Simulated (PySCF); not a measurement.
**NaCl (SMILES [Na][Cl]): levels of theory compared**

Aim: a comparison of 4 runs (SVWN5/STO-6G, BCCD(T)/STO-6G, CCSDTQ/STO-6G, NEVPT2(2,2)/STO-6G) of NaCl. Input form: a Python script.

Program for the calculation: PySCF 2.14.0.

9 further runs of the same task are left out: 1 that didn't finish, 8 set aside as unsound or not needed.

## (1) The structure to begin with

NaCl: 2 atoms, total charge 0, spin state singlet. SMILES: `[Na][Cl]`. The coordinates come from a PBE0-D4/def2-TZVP relaxation.

Bond lengths: Na1–Cl2 2.358 Å.

## (2) The energy at SVWN5/STO-6G (run 1)

Contents of input.py:

```python
# [Na][Cl]
from pyscf import gto, dft

mol = gto.M(
    atom='Na -0.989600 0.304100 -0.517000; Cl 1.019100 -0.364200 0.521000',
    verbose=3,
    max_memory=1860,
    basis='sto-6g',
)

mf = dft.RKS(mol, xc='svwn')
mf.grids.level = 5
mf.conv_tol = 1e-10
mf.kernel()
if not mf.converged:
    mf = mf.newton().run(mf.mo_coeff, mf.mo_occ)

e_tot = mf.e_tot
print(f'total energy: {e_tot:.8f} hartree')
```

Run with:

```
OMP_NUM_THREADS=1 python input.py
```

The program printed:

```text
converged SCF energy = -617.910047629557
total energy: -617.91004763 hartree
```

Wall time 1.4 s (1 thread of Arm Neoverse V1, shared host); peak memory 0.13 GiB.

## (3) The energy at BCCD(T)/STO-6G (run 2)

Contents of calc.py:

```python
# [Na][Cl]
from pyscf import gto, cc
from pyscf.cc.bccd import bccd_kernel_

mol = gto.M(
    atom='''
Na    -1.870073     0.574666    -0.976988
Cl     1.925820    -0.688238     0.984547
''',
    basis='sto-6g',
    verbose=3,
    unit='bohr',
    max_memory=1860,
    spin=0,
)

calc0 = mol.RHF()
calc0.conv_tol = 1e-10
calc0.kernel()
if not calc0.converged:
    calc0 = calc0.newton().run(calc0.mo_coeff, calc0.mo_occ)

mycc = cc.CCSD(calc0, frozen=6).run()
mycc = bccd_kernel_(mycc, diis=True)
e_t = mycc.ccsd_t()
energy = mycc.e_tot + e_t
print('E(%s) = %.9f' % ('BCCD(T)', energy))
```

Run with:

```
OMP_NUM_THREADS=1 python calc.py
```

The program printed:

```text
converged SCF energy = -619.308073386769
E(CCSD) = -619.3510821354241  E_corr = -0.04300874865498967
BCCD loop starts.

[... 19 lines left out ...]
CCSD converged
[... 21 lines left out ...]
CCSD converged
[... 20 lines left out ...]
CCSD converged
[... 18 lines left out ...]
CCSD converged
[... 3 lines left out ...]
E(BCCD(T)) = -619.352911514
```

It took 1.1 s on 1 thread of Arm Neoverse V1, shared host; peak memory 0.12 GiB.

Run 3 isn't shown in full; the table further down has it.

## (4) The energy at NEVPT2(2,2)/STO-6G (run 4)

Contents of input.xyz:

```xyz
2

Na    -0.989600     0.304100    -0.517000
Cl     1.019100    -0.364200     0.521000
```

Contents of calc.py:

```python
# [Na][Cl]
import numpy
from pyscf import gto, scf, mp, mcscf, mrpt

molecule = gto.M(
    atom='input.xyz',
    max_memory=1860,
    basis='sto-6g',
    verbose=3,
)

mf = scf.RHF(molecule)
mf.conv_tol = 1e-10
mf.kernel()
if not mf.converged:
    mf = mf.newton().run(mf.mo_coeff, mf.mo_occ)

pt = mp.MP2(scf.addons.convert_to_uhf(mf)).run()
noons, natorbs = mcscf.addons.make_natural_orbitals(pt)
print('natural occupations', numpy.round(noons[:40], 4))
cas = mcscf.CASSCF(mf, 2, 2)
cas.fix_spin_(ss=0.0)
cas.natorb = True
cas.kernel(natorbs)
e_pt2 = mrpt.NEVPT(cas).kernel()
etot = cas.e_tot + e_pt2
print('E = %.10f Eh' % etot)
```

Run with:

```
OMP_NUM_THREADS=1 python calc.py
```

The program printed:

```text
converged SCF energy = -619.308073381018
E(UMP2) = -619.349878084772  E_corr = -0.0418047037536634
E(SCS-UMP2) = -619.348400721314  E_corr = -0.0403273402952335
natural occupations [2.     2.     2.     2.     2.     2.     1.9999 1.9998 1.9998 1.9987
 1.9973 1.995  1.9949 1.9949 0.0057 0.0052 0.0052 0.0035]
CASSCF energy = -619.308257819533
CASCI E = -619.308257819533  E(CI) = -4.20357680078234  S^2 = 0.0000000
Sr    (-1)',   E = -0.00000000204098
Si    (+1)',   E = -0.00000000126512
Sijrs (0)  ,   E = -0.01346220914125
Sijr  (+1) ,   E = -0.00792840915824
Srsi  (-1) ,   E = -0.01266370185055
Srs   (-2) ,   E = -0.00226207513538
Sij   (+2) ,   E = -0.00126920414103
Sir   (0)' ,   E = -0.00385420556786
Nevpt2 Energy = -0.041439808300424
E = -619.3496976278 Eh
```

Run time: 1.2 s. Hardware: 1 thread of Arm Neoverse V1, shared host; peak memory 0.12 GiB.

## (5) The series

```tsv
run	level	integration grid	frozen core orbitals	energy (Eh)	dipole moment (D) of the reference	HOMO energy (eV)	LUMO energy (eV)	wall time
1	SVWN5/STO-6G	5	–	-617.910048	9.05	-0.51	4.87	1.4 s
2	BCCD(T)/STO-6G	–	6	-619.352912	–	–	–	1.1 s
3	CCSDTQ/STO-6G	–	6	-619.352748	9.87	-5.50	10.67	7.5 s
4	NEVPT2(2,2)/STO-6G	–	–	-619.349698	9.87	-5.50	10.67	1.2 s
```

## (6) What came out

| quantity | value |
| --- | --- |
| run 4: total energy | -619.34970 Eh |
| run 4: dipole moment (Hartree–Fock density) | 9.87 D |
| run 4: HOMO energy (Hartree–Fock orbitals) | -5.50 eV |
| run 4: LUMO energy (Hartree–Fock orbitals) | 10.67 eV |
| run 4: HOMO–LUMO gap (Hartree–Fock orbitals) | 16.17 eV |

What this shows: In runs 1, 2, 3, 4 the basis is minimal, so the values are rough. All runs together took 11 s, the longest 7.5 s.
